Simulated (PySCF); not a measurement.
**Gas-phase XPS of `C=C([S-])CO`, computed**

Species: C3H5OS (charge -1).
Numbering: `[CH2:1]=[C:2]([S-:3])[CH2:4][OH:5]`

Geometry (PBE0-D3(BJ)/def2-SVP, Å), atoms numbered from 1 in this order:
```xyz
10
C3H5OS angstrom
C      1.7482   -0.0341   -0.1213
C      0.4805    0.3754   -0.3787
S     -0.0081    1.6401   -1.4547
C     -0.6709   -0.3407    0.3585
O     -1.9333    0.0978   -0.0110
H      1.9416   -0.8552    0.5824
H      2.6065    0.4401   -0.6042
H     -0.5075   -0.2030    1.4509
H     -0.5645   -1.4323    0.1737
H     -1.7126    0.8214   -0.6650
```

Theory: delta-SCF UKS SCAN, pcX-2 on the ionised atom, pcseg-1 elsewhere, spin-free X2C in PySCF. Each binding energy is the total energy of the core-ionised species, with the hole localised on one atom, minus that of the ground state; both are solved self-consistently, so orbital relaxation is included.

**Question.** What binding energy does each computed site have?

**Answer.** 
| atom(s) | environment | level | binding energy (eV) | above the level's lowest (eV) | count |
| --- | --- | --- | --- | --- | --- |
| C1 | carbon bonded to C and 2 H | C 1s | 284.45 | 0.00 | 1 |
| C2 | fully substituted alkene carbon | C 1s | 285.86 | +1.41 | 1 |
| S3 | sulfur bonded to C | S 1s | 2469.90 | 0.00 | 1 |
| C4 | carbinol carbon (C–OH) | C 1s | 287.37 | +2.92 | 1 |
| O5 | alcohol oxygen | O 1s | 533.19 | 0.00 | 1 |

The listed C 1s values span 2.92 eV, from C1 (bonded to C (double bond) and 2 H) to C4 (bonded to O, C and 2 H). Summing the Pauling electronegativity differences to the bonded atoms, each weighted by its formal bond order, gives -0.70 for the lowest site and +0.19 for the highest; no listed site has a larger sum than the highest.

**Question.** Which photon energy gives electrons from C 1s of C2 a kinetic energy of 200 eV, and what is their de Broglie wavelength?

**Answer.** hν = 285.86 + 200 = 485.86 eV, recoil neglected; λ = 12.264 Å/√(E/eV) = 0.87 Å.

**Question.** Express the binding energy of C 1s of C2 in atomic units and per mole.

**Answer.** 285.86 eV = 10.5052 Eh = 27581 kJ/mol.

Not every level is listed. Spin contamination (⟨S²⟩ against 0.75 for a pure doublet) is marked for C 1s of C2 (0.95), which makes this value less certain. The species carries charge -1, so core ionisation leaves a neutral species. The basis sets have no added diffuse functions. Geometry: PBE0-D3(BJ)/def2-SVP, one conformer, isolated ion.

The run took 26 s wall on an x86-64 server with one thread, shared host.
